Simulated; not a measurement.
A calculation on α-phase B returned lattice constant a 4.861 Å, lattice parameter c 12.463 Å.

Task: Which level of theory produced these numbers?
A) Hartree–Fock
B) PBE-D4
C) rVV10
D) r²SCAN

Result: B, PBE-D4

The others give: Hartree–Fock 4.948 Å, 12.604 Å; r²SCAN 4.899 Å, 12.514 Å; rVV10 4.908 Å, 12.533 Å.

Unless a cell is named, each level is at its own relaxed cell (Hartree–Fock 7.42, PBE-D4 7.08, r²SCAN 7.22, rVV10 7.26 Å³/atom).

The program's density-functional and Hartree–Fock values are scalar-relativistic unless marked +SOC, with PAW data made under PBE.
